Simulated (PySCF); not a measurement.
# isopropyl formate (C₄H₈O₂): a tour of settings, part 2 of 2

PySCF 2.14.0. Atoms count from 0.

### 4 Excited states and response: KT3/pcseg-1 in chloroform

The job: settings as JSON, then the geometry in Å.

```
{"job": {"kind": "uv", "xc": "KT3", "basis": "pcseg-1", "solvent": "chloroform", "nstates": 6, "ntriplets": 5, "tda": true, "scf": {"aux": "def2-qzvpp-jkfit"}}, "charge": 0, "multiplicity": 1}
C     -1.056882    -0.879816     0.370092
C     -0.168029     0.274971    -0.077560
C     -0.345064     0.605945    -1.551650
O      1.218525    -0.083671     0.110061
C      1.732185     0.080523     1.309667
O      1.182315     0.504923     2.283589
H     -2.100599    -0.624016     0.211990
H     -0.903079    -1.081271     1.427526
H     -0.818314    -1.775344    -0.199286
H     -0.369251     1.156403     0.545114
H      0.321430     1.414651    -1.839110
H     -0.113293    -0.265986    -2.157590
H     -1.370760     0.908637    -1.740689
H      2.790137    -0.236422     1.285682
```

Method: TDA KT3/pcseg-1, vertical, IEF-PCM chloroform (non-equilibrium linear response), core orbitals frozen in the response.

The program printed:

```text
final grid: 110224 points
cycle   1  E = -311.9661488757  dE =  7.099e-01  |g| = 9.626e-01  |ddm| = 3.551e+00
cycle   2  E = -311.3519751686  dE =  6.142e-01  |g| = 1.947e+00  |ddm| = 2.356e+00
cycle   3  E = -312.1161252690  dE = -7.642e-01  |g| = 4.257e-01  |ddm| = 1.845e+00
cycle   4  E = -312.1521451593  dE = -3.602e-02  |g| = 1.234e-01  |ddm| = 4.117e-01
cycle   5  E = -312.1545197108  dE = -2.375e-03  |g| = 4.979e-02  |ddm| = 1.115e-01
cycle   6  E = -312.1550792015  dE = -5.595e-04  |g| = 7.630e-03  |ddm| = 4.232e-02
cycle   7  E = -312.1550917680  dE = -1.257e-05  |g| = 2.318e-03  |ddm| = 8.206e-03
cycle   8  E = -312.1550930369  dE = -1.269e-06  |g| = 4.766e-04  |ddm| = 2.644e-03
cycle   9  E = -312.1550930818  dE = -4.491e-08  |g| = 1.616e-04  |ddm| = 4.652e-04
cycle  10  E = -312.1550930877  dE = -5.992e-09  |g| = 4.364e-05  |ddm| = 1.832e-04
cycle  11  E = -312.1550930882  dE = -4.527e-10  |g| = 1.045e-05  |ddm| = 5.365e-05
converged SCF energy = -312.1550930882

Static polarisability (au): isotropic 60.467, principal 51.362 59.797 70.241

Singlet excitations
state   eV       nm        f      main configurations
  1   6.0760    204.1   0.00249   H->L 1.00
  2   7.4399    166.6   0.02865   H-1->L 0.38, H-2->L 0.27, H->L+1 0.23
  3   7.5102    165.1   0.00400   H-2->L 0.70, H->L+1 0.17
  4   7.6542    162.0   0.08314   H->L+1 0.58, H-1->L 0.20, H-3->L 0.17
  5   8.2929    149.5   0.00264   H-1->L+1 0.60, H-3->L 0.15, H->L+2 0.11
  6   8.3022    149.3   0.10910   H->L+2 0.82, H-1->L+1 0.16

Triplet excitations (Tamm-Dancoff, eV): 5.5107 5.9486 7.2858 7.5054 7.6786
```

Wall time 14 s (1 thread of Intel Xeon Platinum 8259CL at 2.50GHz, shared host); peak memory 0.64 GiB.

Frontier orbitals and where they lie:

| orbital | eV | atoms |
| --- | --- | --- |
| HOMO−3 | -8.85 | C2 23 %, C0 16 %, H10 16 % |
| HOMO−2 | -8.23 | C1 21 %, O3 19 %, H9 16 % |
| HOMO−1 | -7.48 | O3 41 %, O5 28 %, C0 11 % |
| HOMO | -6.75 | O5 72 %, H13 8 %, C4 8 % |
| LUMO | -0.80 | C4 56 %, O5 28 %, O3 12 % |
| LUMO+1 | 0.80 | H12 16 %, H6 14 %, C2 11 % |
| LUMO+2 | 1.47 | H13 42 %, C4 14 %, C1 9 % |

With each of the 6 states as a Gaussian band of 0.4 eV half-width at 1/e, the curve within the window shown has maxima at 204 nm (ε 100), 162 nm (ε 4,700), 150 nm (ε 4,800) L/(mol cm). Beyond the last state computed it falls off for lack of states. The curve at chosen wavelengths:

(nm, ε (L/mol/cm)): (144, 2588), (147, 4189), (151, 4808), (154, 4433), (157, 4337), (160, 4616), (164, 4528), (167, 3723), (170, 2583), (174, 1242), (177, 609), (180, 264), (183, 106), (187, 39), (190, 37), (193, 50), (196, 70), (200, 92), (203, 100), (206, 98), (210, 83), (213, 66), (216, 49), (219, 34), (223, 19), (226, 11)

Further results of this job:

| property | computed |
| --- | --- |
| dipole moment (D) | 2.52 |
| polarisability (Å³) | 8.96 |
| HOMO–LUMO gap (eV) | 5.94 |
| −ε(HOMO) (eV) | 6.75 |

### 5 NMR shieldings: wB97X-D/pcseg-1

Same as in step 4 but for these lines:

```diff
@@ -1,2 +1,2 @@
-{"job": {"kind": "uv", "xc": "KT3", "basis": "pcseg-1", "solvent": "chloroform", "nstates": 6, "ntriplets": 5, "tda": true, "scf": {"aux": "def2-qzvpp-jkfit"}}, "charge": 0, "multiplicity": 1}
+{"job": {"kind": "nmr", "xc": "wB97X-D", "basis": "pcseg-1", "pop": false, "scf": {"aux": "def2-qzvpp-jkfit"}, "grid": 4}, "charge": 0, "multiplicity": 1}
 C     -1.056882    -0.879816     0.370092
```

Method: GIAO wB97X-D/pcseg-1 NMR shielding, non-relativistic, gas phase.

The program printed:

```text
final grid: 296616 points
cycle   1  E = -307.3895746360  dE =  9.765e-01  |g| = 8.617e-01  |ddm| = 3.441e+00
cycle   2  E = -307.2979069281  dE =  9.167e-02  |g| = 1.167e+00  |ddm| = 1.278e+00
cycle   3  E = -307.5368144413  dE = -2.389e-01  |g| = 1.319e-01  |ddm| = 7.503e-01
cycle   4  E = -307.5394910251  dE = -2.677e-03  |g| = 6.030e-02  |ddm| = 1.168e-01
cycle   5  E = -307.5401394203  dE = -6.484e-04  |g| = 1.022e-02  |ddm| = 4.096e-02
cycle   6  E = -307.5401626313  dE = -2.321e-05  |g| = 3.178e-03  |ddm| = 1.082e-02
cycle   7  E = -307.5401655583  dE = -2.927e-06  |g| = 6.711e-04  |ddm| = 3.974e-03
cycle   8  E = -307.5401657612  dE = -2.029e-07  |g| = 1.938e-04  |ddm| = 1.465e-03
cycle   9  E = -307.5401657746  dE = -1.343e-08  |g| = 8.071e-05  |ddm| = 3.547e-04
cycle  10  E = -307.5401657768  dE = -2.190e-09  |g| = 1.542e-05  |ddm| = 1.284e-04
cycle  11  E = -307.5401657769  dE = -9.766e-11  |g| = 3.318e-06  |ddm| = 3.488e-05
converged SCF energy = -307.5401657769

GIAO shielding tensors (ppm)
atom      isotropic    diamagn.    paramagn.     s11        s22        s33       span
  0 C      172.401     249.389     -76.988    153.134    167.893    196.177     43.042
  1 C      125.998     247.093    -121.094     87.322    124.792    165.881     78.558
  2 C      172.478     247.045     -74.567    155.223    166.437    195.774     40.551
  3 O      114.537     403.364    -288.828    -46.784    184.108    206.287    253.071
  4 C       35.155     247.569    -212.413    -62.404     76.599     91.272    153.675
  5 O      -69.208     401.010    -470.217   -345.444   -180.411    318.232    663.675
  6 H       30.964      30.915       0.049     27.010     28.530     37.353     10.343
  7 H       29.981      31.392      -1.411     25.218     29.388     35.338     10.120
  8 H       30.818      31.183      -0.365     27.706     28.910     35.839      8.133
  9 H       26.900      33.591      -6.691     24.193     27.411     29.096      4.903
 10 H       30.444      29.868       0.576     26.365     28.005     36.962     10.596
 11 H       30.477      30.341       0.136     27.320     28.727     35.384      8.064
 12 H       30.822      29.944       0.879     26.751     28.672     37.044     10.294
 13 H       23.902      26.794      -2.892     19.301     24.013     28.391      9.091
```

Run time: 38 s. Hardware: 1 thread of Intel Xeon Platinum 8259CL at 2.50GHz, shared host; peak memory 0.61 GiB.

In short: δ C4 162.3, C1 71.4, C0 25.0, O5 407.8, H13 8.08, H9 5.08 ppm (means over like atoms).

### 6 Excited states and response: B97-D/def2-SVPD in tetrahydrofuran

Same as in step 5 but for these lines:

```diff
@@ -1,2 +1,2 @@
-{"job": {"kind": "nmr", "xc": "wB97X-D", "basis": "pcseg-1", "pop": false, "scf": {"aux": "def2-qzvpp-jkfit"}, "grid": 4}, "charge": 0, "multiplicity": 1}
+{"job": {"kind": "uv", "xc": "B97-D", "basis": "def2-SVPD", "solvent": "tetrahydrofuran", "nstates": 1, "ntriplets": 0, "tda": true}, "charge": 0, "multiplicity": 1}
 C     -1.056882    -0.879816     0.370092
```

Method: TDA B97-D/def2-SVPD, vertical, IEF-PCM tetrahydrofuran (non-equilibrium linear response), core orbitals frozen in the response.

The program printed:

```text
coarse grid: 11480 points
cycle   1  E = -307.0361532292  dE =  6.287e-01  |g| = 9.672e-01  |ddm| = 5.438e+00
cycle   2  E = -306.3493733426  dE =  6.868e-01  |g| = 2.037e+00  |ddm| = 3.414e+00
cycle   3  E = -307.1880594556  dE = -8.387e-01  |g| = 4.245e-01  |ddm| = 2.678e+00
cycle   4  E = -307.2228509672  dE = -3.479e-02  |g| = 1.379e-01  |ddm| = 4.408e-01
cycle   5  E = -307.2257931858  dE = -2.942e-03  |g| = 5.619e-02  |ddm| = 1.730e-01
cycle   6  E = -307.2264849941  dE = -6.918e-04  |g| = 8.077e-03  |ddm| = 6.883e-02
cycle   7  E = -307.2264991217  dE = -1.413e-05  |g| = 2.013e-03  |ddm| = 1.423e-02
cycle   8  E = -307.2265000377  dE = -9.160e-07  |g| = 6.259e-04  |ddm| = 3.125e-03
final grid: 110224 points
cycle   9  E = -307.2919413457  dE = -8.967e-05  |g| = 7.152e-03  |ddm| = 2.377e-01
cycle  10  E = -307.2919296353  dE =  1.171e-05  |g| = 9.856e-03  |ddm| = 2.205e-02
cycle  11  E = -307.2919520223  dE = -2.239e-05  |g| = 3.163e-03  |ddm| = 1.270e-02
cycle  12  E = -307.2919539967  dE = -1.974e-06  |g| = 4.233e-04  |ddm| = 2.804e-03
cycle  13  E = -307.2919540247  dE = -2.807e-08  |g| = 2.346e-04  |ddm| = 6.857e-04
cycle  14  E = -307.2919540362  dE = -1.147e-08  |g| = 5.037e-05  |ddm| = 2.503e-04
cycle  15  E = -307.2919540366  dE = -4.010e-10  |g| = 1.974e-05  |ddm| = 6.828e-05
converged SCF energy = -307.2919540366

Static polarisability (au): isotropic 73.326, principal 63.772 72.534 83.672

Singlet excitations
state   eV       nm        f      main configurations
  1   5.9383    208.8   0.00254   H->L 1.00
```

Wall time 18 s (1 thread of Intel Xeon Platinum 8259CL at 2.50GHz, shared host); peak memory 0.64 GiB.

This run: HOMO -6.75 eV, LUMO -1.00 eV; lowest singlet 5.94 eV.

### 7 Run by run: NMR shifts

Shifts (ppm) of some atoms, chosen among heavy atoms and hydrogens apart, means over like atoms, with basis size and wall time:

| run | C4 | C1 | C0 | H13 | H9 | O5 | O3 | functions | time |
| --- | --- | --- | --- | --- | --- | --- | --- | --- | --- |
| PBE0/ANO-RCC-VDZP | 159.6 | 69.5 | 21.9 | 8.33 | 5.40 | 406.8 | 234.8 | 124 | 46 s |
| wB97X-D/pcseg-1 | 162.3 | 71.4 | 25.0 | 8.08 | 5.08 | 407.8 | 224.1 | 124 | 38 s |

### 8 Run by run: electronic excitations

Excitations and ground-state properties, with basis size and wall time:

| run | lowest singlet (eV) | brightest (eV) | f | gap (eV) | α (Å³) | μ (D) | functions | time |
| --- | --- | --- | --- | --- | --- | --- | --- | --- |
| KT3/pcseg-1 in chloroform | 6.08 | 8.30 | 0.109 | 5.94 | 8.96 | 2.52 | 124 | 14 s |
| B97-D/def2-SVPD in tetrahydrofuran | 5.94 | 5.94 | 0.003 | 5.75 | 10.87 | 2.81 | 190 | 18 s |

### 9 Summary of results

This closing draws on all 2 parts.

| quantity | value |
| --- | --- |
| largest coupling of the table (PBE0/Sadlej pVTZ) | 1J(C,H) C4–H13, 204.5 Hz |
| 13C shifts against TMS (PBE0/ANO-RCC-VDZP, means over atoms taken as alike) | 159.6, 69.5, 21.9 ppm |
| 1H shifts against TMS (PBE0/ANO-RCC-VDZP, means over atoms taken as alike) | 8.33, 5.40, 1.24 ppm |
| 17O shifts against H2O (PBE0/ANO-RCC-VDZP) | 406.8, 234.8 ppm |
| potential on the surface of density 0.002 e/bohr³, 1st and 99th percentile | -1.63 V and 1.01 V |
| lowest singlet (KT3/pcseg-1) | 6.08 eV (204 nm), f = 0.002 |
| brightest single state of those computed | state 6, 8.30 eV, f = 0.109 |
| lowest triplet | 5.51 eV |
| range of the shift of O3 | 224.1 to 234.8 ppm |
| range of the lowest singlet | 5.94 to 6.08 eV |

In words: Single values in the summary come from the first sound run of each kind (PBE0/Sadlej pVTZ; PBE0/ANO-RCC-VDZP; KT3/pcseg-1), which need not be the best level. Of the pairs tabulated at PBE0/Sadlej pVTZ, C4–H13 couples most strongly (204.5 Hz; Fermi contact 204.1 Hz). Couplings across rotatable bonds belong to this one conformer; where others are populated, the observed values are averages. At PBE0/ANO-RCC-VDZP: Shielding is most anisotropic at O5 (span 680 ppm, paramagnetic term -474 ppm). The first singlet state (HOMO→LUMO 1.00) lies at 6.08 eV and is weak; of the 6 states computed, the strongest absorption comes from state 6 at 8.30 eV (the last computed, so partners may be missing). The lowest triplet lies 0.57 eV below the lowest singlet. The basis of KT3/pcseg-1 has no diffuse functions, so Rydberg states are missing and the high states are unreliable. Across the 2 runs the shift of O3 moves most, between 224.1 (wB97X-D/pcseg-1) and 234.8 ppm (PBE0/ANO-RCC-VDZP). The lowest singlet runs from 5.94 eV (B97-D/def2-SVPD in tetrahydrofuran) to 6.08 eV (KT3/pcseg-1 in chloroform), while the orbital gap spans 5.75 to 5.94 eV. The lowest state need not be the same one in every run. The runs solved for a few states only, so the brightest column depends on that window. Couplings from bases without tight functions are rough.
